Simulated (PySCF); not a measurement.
Calculation: B3LYP-D3(BJ)/def2-TZVP (PySCF). Gas-phase values, no solvent. B3LYP has the VWN-RPA correlation part, as in Gaussian. Delta-SCF ions had no search for a lower state. Excitations are Tamm–Dancoff values on a coarser integration grid. The basis has no diffuse functions, so Rydberg states are missing or too high.

Reference species (SMILES): `C=O` (neutral, multiplicity 1).

```
Quantity                                   Value
--------------------------------------  --------
T1 excitation (TDA)                      3.36 eV
HOMO                                    -7.61 eV
vertical ionisation energy (Delta-SCF)  10.87 eV
HOMO–LUMO gap                            6.02 eV
```

Changed species: `[C-]#[N+]C=O` (X = isocyano; the reference has X = H).

Q: Give the shifts of the T1 excitation (TDA), HOMO, vertical ionisation energy (Delta-SCF) and HOMO–LUMO gap.

A: the T1 excitation (TDA) goes up by 0.42 eV, to 3.78 eV; the HOMO falls by 1.37 eV, to -8.98 eV; the vertical ionisation energy (Delta-SCF) increases by 0.81 eV, to 11.68 eV; the HOMO–LUMO gap increases by 0.07 eV, to 6.09 eV.
